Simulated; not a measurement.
# Molecular dynamics of C$_{2}$H$_{6}$F

Input:

```yaml
crystal:
  periodic: [false, false, false]
  atoms:
    - { symbol: H, position_ang: [-0.039468, 0.028814, -0.075054] }
    - { symbol: C, position_ang: [-0.467179, -1.143786, -0.47115] }
    - { symbol: F, position_ang: [-0.064906, -2.054067, 0.43976] }
    - { symbol: C, position_ang: [0.460578, 1.21629, 0.440489] }
    - { symbol: H, position_ang: [-0.005754, -1.3231, -1.455085] }
    - { symbol: H, position_ang: [-1.565394, -1.071568, -0.514899] }
    - { symbol: H, position_ang: [0.030296, 1.272775, 1.44652] }
    - { symbol: H, position_ang: [1.547427, 1.078053, 0.431035] }
    - { symbol: H, position_ang: [0.1043, 1.996689, -0.241517] }
magnetization:
  spin_polarized: true
  initial_magnetization: 1
basis:
  gaussian: { orbitals: def2-SVP }
hamiltonian:
  xc: pbe0
md:
  timestep: 0.5
  n_steps: 200
  ensemble: nve
  temperature: 300.0
  initial_velocities: maxwell_boltzmann
  seed: 10047
```

Run as:

```bash
$ dft run input.yaml --threads 2 --pin off --max-ram 3072MiB --backend cpu --events-out ev --progress --plain --runs-dir out
```

It starts at the highest image of a converged band. Of that band: Beside the main top the profile has a ripple of under 15 meV (maxima at images 1, 3), which may be a very shallow well or noise. A vibrational analysis at the climbing image gives one clearly imaginary mode, 1544i cm⁻¹: a first-order saddle point.

Output, in part (one step line in 3, the closing report, with atoms numbered from 0):

```
md step     0: t =     0.00 fs  T =   300.0 K  F+E_penalty+E_count = -4876.85268573 eV  E_kin = 0.271446 eV  conserved = -4876.58123973 eV  (27 SCF iters)
md step     3: t =     1.50 fs  T =   262.0 K  F+E_penalty+E_count = -4876.81806563 eV  E_kin = 0.237096 eV  conserved = -4876.58097002 eV  (33 SCF iters)
md step     6: t =     3.00 fs  T =   186.4 K  F+E_penalty+E_count = -4876.74921129 eV  E_kin = 0.168658 eV  conserved = -4876.58055328 eV  (27 SCF iters)
md step     9: t =     4.50 fs  T =   132.5 K  F+E_penalty+E_count = -4876.70033105 eV  E_kin = 0.119886 eV  conserved = -4876.58044467 eV  (27 SCF iters)
md step    12: t =     6.00 fs  T =   121.8 K  F+E_penalty+E_count = -4876.69056620 eV  E_kin = 0.110213 eV  conserved = -4876.58035325 eV  (31 SCF iters)
md step    15: t =     7.50 fs  T =   169.6 K  F+E_penalty+E_count = -4876.73377151 eV  E_kin = 0.153444 eV  conserved = -4876.58032741 eV  (30 SCF iters)
md step    18: t =     9.00 fs  T =   270.8 K  F+E_penalty+E_count = -4876.82643899 eV  E_kin = 0.245034 eV  conserved = -4876.58140458 eV  (27 SCF iters)
md step    21: t =    10.50 fs  T =   302.6 K  F+E_penalty+E_count = -4876.85563467 eV  E_kin = 0.273784 eV  conserved = -4876.58185087 eV  (30 SCF iters)
md step    24: t =    12.00 fs  T =   268.9 K  F+E_penalty+E_count = -4876.82316222 eV  E_kin = 0.243264 eV  conserved = -4876.57989848 eV  (30 SCF iters)
md step    27: t =    13.50 fs  T =   366.9 K  F+E_penalty+E_count = -4876.91370608 eV  E_kin = 0.331947 eV  conserved = -4876.58175949 eV  (30 SCF iters)
md step    30: t =    15.00 fs  T =   404.6 K  F+E_penalty+E_count = -4876.94811024 eV  E_kin = 0.366107 eV  conserved = -4876.58200328 eV  (31 SCF iters)
md step    33: t =    16.50 fs  T =   306.5 K  F+E_penalty+E_count = -4876.85815811 eV  E_kin = 0.277338 eV  conserved = -4876.58081988 eV  (31 SCF iters)
md step    36: t =    18.00 fs  T =   225.7 K  F+E_penalty+E_count = -4876.78416457 eV  E_kin = 0.204193 eV  conserved = -4876.57997147 eV  (27 SCF iters)
md step    39: t =    19.50 fs  T =   285.6 K  F+E_penalty+E_count = -4876.83864248 eV  E_kin = 0.258415 eV  conserved = -4876.58022769 eV  (31 SCF iters)
md step    42: t =    21.00 fs  T =   439.2 K  F+E_penalty+E_count = -4876.97943468 eV  E_kin = 0.397368 eV  conserved = -4876.58206680 eV  (31 SCF iters)
md step    45: t =    22.50 fs  T =   460.3 K  F+E_penalty+E_count = -4876.99864167 eV  E_kin = 0.416469 eV  conserved = -4876.58217301 eV  (31 SCF iters)
md step    48: t =    24.00 fs  T =   407.2 K  F+E_penalty+E_count = -4876.94778451 eV  E_kin = 0.368420 eV  conserved = -4876.57936488 eV  (25 SCF iters)
md step    51: t =    25.50 fs  T =   561.3 K  F+E_penalty+E_count = -4877.09031365 eV  E_kin = 0.507897 eV  conserved = -4876.58241653 eV  (30 SCF iters)
md step    54: t =    27.00 fs  T =   605.4 K  F+E_penalty+E_count = -4877.13002246 eV  E_kin = 0.547753 eV  conserved = -4876.58226980 eV  (31 SCF iters)
md step    57: t =    28.50 fs  T =   486.7 K  F+E_penalty+E_count = -4877.02083880 eV  E_kin = 0.440362 eV  conserved = -4876.58047658 eV  (32 SCF iters)
md step    60: t =    30.00 fs  T =   438.0 K  F+E_penalty+E_count = -4876.97628885 eV  E_kin = 0.396297 eV  conserved = -4876.57999189 eV  (27 SCF iters)
md step    63: t =    31.50 fs  T =   532.4 K  F+E_penalty+E_count = -4877.06282938 eV  E_kin = 0.481685 eV  conserved = -4876.58114443 eV  (32 SCF iters)
md step    66: t =    33.00 fs  T =   604.8 K  F+E_penalty+E_count = -4877.13002277 eV  E_kin = 0.547260 eV  conserved = -4876.58276267 eV  (31 SCF iters)
md step    69: t =    34.50 fs  T =   507.4 K  F+E_penalty+E_count = -4877.03924622 eV  E_kin = 0.459077 eV  conserved = -4876.58016934 eV  (31 SCF iters)
md step    72: t =    36.00 fs  T =   548.2 K  F+E_penalty+E_count = -4877.07672092 eV  E_kin = 0.495986 eV  conserved = -4876.58073471 eV  (31 SCF iters)
md step    75: t =    37.50 fs  T =   672.9 K  F+E_penalty+E_count = -4877.19162959 eV  E_kin = 0.608858 eV  conserved = -4876.58277138 eV  (32 SCF iters)
md step    78: t =    39.00 fs  T =   610.4 K  F+E_penalty+E_count = -4877.13346027 eV  E_kin = 0.552319 eV  conserved = -4876.58114136 eV  (31 SCF iters)
md step    81: t =    40.50 fs  T =   529.9 K  F+E_penalty+E_count = -4877.05956806 eV  E_kin = 0.479431 eV  conserved = -4876.58013743 eV  (27 SCF iters)
md step    84: t =    42.00 fs  T =   580.5 K  F+E_penalty+E_count = -4877.10591492 eV  E_kin = 0.525289 eV  conserved = -4876.58062615 eV  (32 SCF iters)
md step    87: t =    43.50 fs  T =   685.2 K  F+E_penalty+E_count = -4877.20243655 eV  E_kin = 0.619955 eV  conserved = -4876.58248176 eV  (32 SCF iters)
md step    90: t =    45.00 fs  T =   631.1 K  F+E_penalty+E_count = -4877.15247831 eV  E_kin = 0.571043 eV  conserved = -4876.58143547 eV  (31 SCF iters)
md step    93: t =    46.50 fs  T =   578.6 K  F+E_penalty+E_count = -4877.10352520 eV  E_kin = 0.523561 eV  conserved = -4876.57996447 eV  (32 SCF iters)
md step    96: t =    48.00 fs  T =   673.9 K  F+E_penalty+E_count = -4877.19221066 eV  E_kin = 0.609774 eV  conserved = -4876.58243709 eV  (31 SCF iters)
md step    99: t =    49.50 fs  T =   643.9 K  F+E_penalty+E_count = -4877.16408617 eV  E_kin = 0.582590 eV  conserved = -4876.58149624 eV  (31 SCF iters)
md step   102: t =    51.00 fs  T =   551.9 K  F+E_penalty+E_count = -4877.07975446 eV  E_kin = 0.499355 eV  conserved = -4876.58039984 eV  (32 SCF iters)
md step   105: t =    52.50 fs  T =   556.0 K  F+E_penalty+E_count = -4877.08337536 eV  E_kin = 0.503108 eV  conserved = -4876.58026727 eV  (24 SCF iters)
md step   108: t =    54.00 fs  T =   662.7 K  F+E_penalty+E_count = -4877.18151969 eV  E_kin = 0.599637 eV  conserved = -4876.58188310 eV  (27 SCF iters)
md step   111: t =    55.50 fs  T =   669.0 K  F+E_penalty+E_count = -4877.18756115 eV  E_kin = 0.605351 eV  conserved = -4876.58221050 eV  (30 SCF iters)
md step   114: t =    57.00 fs  T =   588.3 K  F+E_penalty+E_count = -4877.11204693 eV  E_kin = 0.532282 eV  conserved = -4876.57976495 eV  (25 SCF iters)
md step   117: t =    58.50 fs  T =   668.4 K  F+E_penalty+E_count = -4877.18679398 eV  E_kin = 0.604776 eV  conserved = -4876.58201761 eV  (30 SCF iters)
md step   120: t =    60.00 fs  T =   683.2 K  F+E_penalty+E_count = -4877.20016625 eV  E_kin = 0.618187 eV  conserved = -4876.58197930 eV  (31 SCF iters)
md step   123: t =    61.50 fs  T =   580.0 K  F+E_penalty+E_count = -4877.10554880 eV  E_kin = 0.524796 eV  conserved = -4876.58075240 eV  (31 SCF iters)
md step   126: t =    63.00 fs  T =   522.2 K  F+E_penalty+E_count = -4877.05267841 eV  E_kin = 0.472528 eV  conserved = -4876.58014993 eV  (26 SCF iters)
md step   129: t =    64.50 fs  T =   585.9 K  F+E_penalty+E_count = -4877.11140561 eV  E_kin = 0.530100 eV  conserved = -4876.58130536 eV  (27 SCF iters)
md step   132: t =    66.00 fs  T =   619.8 K  F+E_penalty+E_count = -4877.14306416 eV  E_kin = 0.560764 eV  conserved = -4876.58230038 eV  (32 SCF iters)
md step   135: t =    67.50 fs  T =   555.0 K  F+E_penalty+E_count = -4877.08203693 eV  E_kin = 0.502187 eV  conserved = -4876.57985035 eV  (27 SCF iters)
md step   138: t =    69.00 fs  T =   644.2 K  F+E_penalty+E_count = -4877.16447530 eV  E_kin = 0.582869 eV  conserved = -4876.58160589 eV  (31 SCF iters)
md step   141: t =    70.50 fs  T =   716.0 K  F+E_penalty+E_count = -4877.23011771 eV  E_kin = 0.647877 eV  conserved = -4876.58224030 eV  (31 SCF iters)
md step   144: t =    72.00 fs  T =   643.5 K  F+E_penalty+E_count = -4877.16335353 eV  E_kin = 0.582255 eV  conserved = -4876.58109888 eV  (32 SCF iters)
md step   147: t =    73.50 fs  T =   570.5 K  F+E_penalty+E_count = -4877.09657208 eV  E_kin = 0.516231 eV  conserved = -4876.58034140 eV  (27 SCF iters)
md step   150: t =    75.00 fs  T =   599.4 K  F+E_penalty+E_count = -4877.12333661 eV  E_kin = 0.542332 eV  conserved = -4876.58100422 eV  (26 SCF iters)
md step   153: t =    76.50 fs  T =   634.5 K  F+E_penalty+E_count = -4877.15645769 eV  E_kin = 0.574142 eV  conserved = -4876.58231587 eV  (31 SCF iters)
md step   156: t =    78.00 fs  T =   548.1 K  F+E_penalty+E_count = -4877.07645809 eV  E_kin = 0.495935 eV  conserved = -4876.58052319 eV  (33 SCF iters)
md step   159: t =    79.50 fs  T =   553.5 K  F+E_penalty+E_count = -4877.08140600 eV  E_kin = 0.500785 eV  conserved = -4876.58062126 eV  (25 SCF iters)
md step   162: t =    81.00 fs  T =   653.8 K  F+E_penalty+E_count = -4877.17358254 eV  E_kin = 0.591610 eV  conserved = -4876.58197304 eV  (31 SCF iters)
md step   165: t =    82.50 fs  T =   664.6 K  F+E_penalty+E_count = -4877.18273591 eV  E_kin = 0.601332 eV  conserved = -4876.58140384 eV  (31 SCF iters)
md step   168: t =    84.00 fs  T =   631.8 K  F+E_penalty+E_count = -4877.15236948 eV  E_kin = 0.571633 eV  conserved = -4876.58073678 eV  (31 SCF iters)
md step   171: t =    85.50 fs  T =   644.4 K  F+E_penalty+E_count = -4877.16395264 eV  E_kin = 0.583087 eV  conserved = -4876.58086554 eV  (32 SCF iters)
md step   174: t =    87.00 fs  T =   677.3 K  F+E_penalty+E_count = -4877.19491863 eV  E_kin = 0.612853 eV  conserved = -4876.58206582 eV  (32 SCF iters)
md step   177: t =    88.50 fs  T =   601.1 K  F+E_penalty+E_count = -4877.12523743 eV  E_kin = 0.543899 eV  conserved = -4876.58133845 eV  (31 SCF iters)
md step   180: t =    90.00 fs  T =   529.5 K  F+E_penalty+E_count = -4877.05951025 eV  E_kin = 0.479126 eV  conserved = -4876.58038458 eV  (31 SCF iters)
md step   183: t =    91.50 fs  T =   570.8 K  F+E_penalty+E_count = -4877.09806350 eV  E_kin = 0.516436 eV  conserved = -4876.58162790 eV  (31 SCF iters)
md step   186: t =    93.00 fs  T =   588.1 K  F+E_penalty+E_count = -4877.11335683 eV  E_kin = 0.532086 eV  conserved = -4876.58127051 eV  (31 SCF iters)
md step   189: t =    94.50 fs  T =   589.3 K  F+E_penalty+E_count = -4877.11417109 eV  E_kin = 0.533168 eV  conserved = -4876.58100345 eV  (32 SCF iters)
md step   192: t =    96.00 fs  T =   614.5 K  F+E_penalty+E_count = -4877.13684512 eV  E_kin = 0.556052 eV  conserved = -4876.58079342 eV  (32 SCF iters)
md step   195: t =    97.50 fs  T =   679.0 K  F+E_penalty+E_count = -4877.19582417 eV  E_kin = 0.614331 eV  conserved = -4876.58149321 eV  (32 SCF iters)
md step   198: t =    99.00 fs  T =   694.6 K  F+E_penalty+E_count = -4877.21024038 eV  E_kin = 0.628488 eV  conserved = -4876.58175233 eV  (27 SCF iters)
md step   200: t =   100.00 fs  T =   659.2 K  F+E_penalty+E_count = -4877.17765022 eV  E_kin = 0.596494 eV  conserved = -4876.58115603 eV  (26 SCF iters)
Total energy: -4877.17767694 eV, -179.2329737578 hartree
Atom 0 at    -0.751146    -1.540467    -1.585181 Å, force     0.348841     1.676202    -1.489851 eV/Å
Atom 1 at    -0.889525    -2.189696    -0.778233 Å, force     0.478128    -2.071626     1.918066 eV/Å
Atom 2 at    -0.037591    -1.900873     0.278681 Å, force    -0.580206     0.197955    -0.591292 eV/Å
Atom 3 at     0.900141     2.206679     0.997825 Å, force     0.531848     0.250615    -0.765879 eV/Å
Atom 4 at    -0.621137    -3.206512    -1.138114 Å, force    -0.284489     0.181525     0.085502 eV/Å
Atom 5 at    -1.941837    -2.183786    -0.452763 Å, force     0.065797     0.069320     0.094353 eV/Å
Atom 6 at     0.163520     2.736601     1.605755 Å, force    -0.055241    -0.422281     0.161682 eV/Å
Atom 7 at     1.053789     1.113392     0.945334 Å, force    -0.343043     0.475713     0.266971 eV/Å
Atom 8 at     1.448239     2.836676     0.269996 Å, force    -0.161634    -0.357422     0.320448 eV/Å
Dipole moment:    -0.252382    -0.096038    -0.321718 e Å
```

All steps were run. The conserved energy stayed within 0.21 meV per atom of its start (net change 0.0093 meV per atom), so the integration is sound. The kinetic energy rose, since the run started high on the potential surface and went downhill. It ends in pieces (CH3 + CH3F), so much of that is their flight and rotation, not heat. A run of 0.1 ps of so small a system gives no equilibrium averages.

Between its relaxed ends the band would form H1–C4 and break H1–C2. These pairs go: H1–C4 1.39 → 4.84 Å, H1–C2 1.31 → 1.04 Å. In the last frame they stand as before the step (other bonds may differ from the relaxed reactants and products). It ends as CH3 + CH3F. Pairs count as bonded within 1.25 times the sum of covalent radii (0.12 Å more for H–H).

Last frame:

```xyz
9
Properties=species:S:1:pos:R:3
H -0.751 -1.540 -1.585
C -0.889 -2.190 -0.778
F -0.038 -1.901 0.279
C 0.900 2.207 0.998
H -0.621 -3.207 -1.138
H -1.942 -2.184 -0.453
H 0.164 2.737 1.606
H 1.054 1.113 0.945
H 1.448 2.837 0.270
```

Run time: 4.1 min on 2 threads of AMD EPYC 7B13 (Zen 3), on a shared host, peak memory 0.18 GiB.
